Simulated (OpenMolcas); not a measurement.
**triplet [SiH3]+ at 6 levels**

Wanted: a comparison of 6 runs (ROHF/3-21G, UHF/3-21G, U-r2SCAN/3-21G, UPBE/3-21G, ROMP2/3-21G, ROCCSD(T)/3-21G) of triplet [SiH3]+. 

The calculation is run with OpenMolcas 26.06.

## Step 1: Starting point

[SiH3]+: 4 atoms, total charge +1, spin state triplet. SMILES of the parent species: `[SiH3+]`. Geometry: relaxed at PBE0-D4/def2-TZVP. That shape belongs to the parent species and isn't relaxed for this state.

Bond lengths: Si1–H2 1.472 Å, Si1–H3 1.472 Å, Si1–H4 1.472 Å. Angles: H2–Si1–H3 120.0°, H2–Si1–H4 120.0°, H3–Si1–H4 120.0°.

## Step 2: The energy at ROHF/3-21G (run 1)

step1.inp reads:

```
&GATEWAY
  BasLib
  $CurrDir
  Coord
  4
  angstrom
  Si       0.000000       0.000000       0.000000
  H        0.686900       0.675400       1.113000
  H       -0.118400      -1.467200      -0.009900
  H       -0.568500       0.791700      -1.103100
  Basis
  3-21G
  Group
  NoSym

&SEWARD

&SCF
  UHF
  Charge
  1
  Spin
  3
  PrOrbitals
  1 1

&RASSCF
  FileOrb
  $Project.UnaOrb
  Spin
  3
  Nactel
  2 0 0
  Inactive
  7
  Ras2
  2
  OutOrbitals
  Canonical
  OrbListing
  Nothing
```

The basis set 3-21G is read from a file made from the Basis Set Exchange's data (not shown).

Launch:

```bash
$ export MOLCAS_MEM=1860
$ pymolcas step1.inp > step1.log
```

Output:

```text
--- Start Module: gateway ---
[...]
--- Stop Module: gateway /rc=_RC_ALL_IS_WELL_ ---
[...]
      Basis functions           19
[...]
--- Start Module: scf ---
[...]
       Convergence after  28 Iterations
[...]
::    Total SCF energy                               -288.6081954130
[...]
      Total spin, S                                     1.0018526020
[...]
--- Stop Module: scf /rc=_RC_ALL_IS_WELL_ ---
--- Start Module: rasscf ---
[...]
      Number of active orbitals                  2
[...]
      Spin quantum number                      1.0
[...]
      Active orbitals                            2
[...]
      Number of CSFs                             1
[...]
      Number of root(s) required                 1
[...]
      Convergence after 10 iterations
[...]
      printout of CI-coefficients larger than  0.05 for root  1
      energy=    -288.606246
      conf/sym  11     Coeff  Weight
             1  uu   1.00000 1.00000
      Natural orbitals and occupation numbers for root  1
      sym 1:   1.000000   1.000000
      ************************************************************************************************************************
      *                                                    Final results                                                     *
[...]
::    RASSCF root number  1 Total energy:   -288.60624565
[...]
      Total electronic charge=   16.000000
      Total            charge=    1.000000
[...]
      Dipole Moment (debye):
      Origin of the operator (angstrom)=   -0.0000   -0.0000    0.0000
                   X= -1.5496E-01               Y= -1.9171E+00               Z= -1.3409E-02           Total=  1.9234E+00
      Center of Charge (angstrom)
[...]
--- Stop Module: rasscf /rc=_RC_ALL_IS_WELL_ ---
[...]
```

It took 2.8 s on 1 thread of Intel Xeon Platinum 8488C (Sapphire Rapids), shared host; peak memory 0.37 GiB.

## Step 3: The energy at UHF/3-21G (run 2)

job.inp reads:

```
&gateway
baslib = $CurrDir
coord
4
angstrom
Si       0.000000       0.000000       0.000000
H        0.686900       0.675400       1.113000
H       -0.118400      -1.467200      -0.009900
H       -0.568500       0.791700      -1.103100
basis = 3-21G
group = NoSym
&seward
&scf
uhf
charge = 1
spin = 3
thresholds = 1e-10 1e-07 1e-07 1e-05
prorbitals = 1 1
```

The basis set 3-21G is read from a file made from the Basis Set Exchange's data (not shown).

Launch:

```bash
$ export MOLCAS_MEM=1860
$ pymolcas job.inp > job.log
```

Output:

```text
--- Start Module: gateway ---
[...]
--- Stop Module: gateway /rc=_RC_ALL_IS_WELL_ ---
--- Start Module: seward ---
[...]
      Basis functions           19
--- Stop Module: seward /rc=_RC_ALL_IS_WELL_ ---
--- Start Module: scf ---
[...]
       Convergence after  31 Iterations
[...]
::    Total SCF energy                               -288.6081954130
[...]
      Total spin, S                                     1.0018526110
[...]
      Total electronic charge=   16.000000
      Total            charge=    1.000000
[...]
      Dipole Moment (debye):
      Origin of the operator (angstrom)=   -0.0000   -0.0000    0.0000
                   X= -1.4844E-01               Y= -1.8352E+00               Z= -1.2994E-02           Total=  1.8413E+00
      Center of Charge (angstrom)
[...]
--- Stop Module: scf /rc=_RC_ALL_IS_WELL_ ---
[...]
```

Run time: 2.1 s. Hardware: 1 thread of Intel Xeon Platinum 8488C (Sapphire Rapids), shared host; peak memory 0.37 GiB.

Runs 3 to 5 aren't shown in full; the table further down has their settings and results.

## Step 4: A single-point energy at ROCCSD(T)/3-21G (run 6)

job.inp reads:

```
* H3Si CCSD(T)
&GATEWAY
BasLib = $CurrDir
Coord
4
angstrom
Si       0.000000       0.000000       0.000000
H        0.686900       0.675400       1.113000
H       -0.118400      -1.467200      -0.009900
H       -0.568500       0.791700      -1.103100
Basis = 3-21G
Group = NoSym
&SEWARD
&SCF
UHF
Charge = 1
Spin = 3
Thresholds = 1e-10 1e-07 1e-07 1e-05
PrOrbitals = 1 1
&RASSCF
FileOrb = $Project.UnaOrb
Spin = 3
Nactel = 2 0 0
Inactive = 7
Ras2 = 2
OutOrbitals = Canonical
OrbListing = Nothing
&MOTRA
JobIph
Frozen = 5
&CCSDT
CCT
Triples = 3
Iterations = 80
Accuracy = 1e-08
Extrapolation = 5 4
```

The basis set 3-21G is read from a file made from the Basis Set Exchange's data (not shown).

Launch:

```bash
$ export MOLCAS_MEM=1860
$ pymolcas job.inp > job.log
```

Output:

```text
--- Start Module: gateway ---
[...]
--- Stop Module: gateway /rc=_RC_ALL_IS_WELL_ ---
[...]
      Basis functions           19
[...]
       Convergence after  31 Iterations
[...]
::    Total SCF energy                               -288.6081954130
[...]
      Total spin, S                                     1.0018526110
[...]
      Number of active orbitals                  2
[...]
      Spin quantum number                      1.0
[...]
      Active orbitals                            2
[...]
      Number of CSFs                             1
[...]
      Number of root(s) required                 1
[...]
      Convergence after 10 iterations
[...]
      printout of CI-coefficients larger than  0.05 for root  1
      energy=    -288.606246
      conf/sym  11     Coeff  Weight
             1  uu   1.00000 1.00000
      Natural orbitals and occupation numbers for root  1
      sym 1:   1.000000   1.000000
      ************************************************************************************************************************
      *                                                    Final results                                                     *
[...]
::    RASSCF root number  1 Total energy:   -288.60624565
[...]
      Total electronic charge=   16.000000
      Total            charge=    1.000000
[...]
      Dipole Moment (debye):
      Origin of the operator (angstrom)=   -0.0000   -0.0000    0.0000
                   X= -1.5478E-01               Y= -1.9173E+00               Z= -1.3055E-02           Total=  1.9236E+00
      Center of Charge (angstrom)
[...]
--- Start Module: motra ---
[...]
      *** WARNING: Default frozen orbitals is overwritten by user input.
      *** Default values:   2
[...]
--- Stop Module: motra /rc=_RC_ALL_IS_WELL_ ---
--- Start Module: ccsdt ---
[...]
      Convergence after                    18  Iterations
      Total energy (diff) :    -288.67338642       0.00000000
[...]
 METHOD                       : CCSD+T(CCSD)+<T3(1)WT1>+<T3(1)UT2> = CCSD(T)
[...]
       CCSD     =      -288.6733864196365
[...]
--- Stop Module: ccsdt /rc=_RC_ALL_IS_WELL_ ---
[...]
```

Run time: 3.3 s. Hardware: 1 thread of Intel Xeon Platinum 8488C (Sapphire Rapids), shared host; peak memory 0.37 GiB.

## Step 5: All runs side by side

| run | level | SCF convergence threshold | integration grid | energy (Eh) | wall time |
| --- | --- | --- | --- | --- | --- |
| 1 | ROHF/3-21G | – | – | -288.606246 | 2.8 s |
| 2 | UHF/3-21G | 1e-10 | – | -288.608195 | 2.1 s |
| 3 | U-r2SCAN/3-21G | 1e-10 | UltraFine | -289.144354 | 12 s |
| 4 | UPBE/3-21G | 1e-10 | UltraFine | -289.036422 | 8.4 s |
| 5 | ROMP2/3-21G | 1e-10 | – | -288.653336 | 2.9 s |
| 6 | ROCCSD(T)/3-21G | 1e-10 | – | -288.674430 | 3.3 s |

## Step 6: Outcome

```
             quantity          value
  run 6: total energy  -288.67443 Eh
run 6: (T) correction      -1.04 mEh
```

**Reading.** Totals of different functionals can't be ranked against each other. All runs together took 32 s, the longest 12 s.
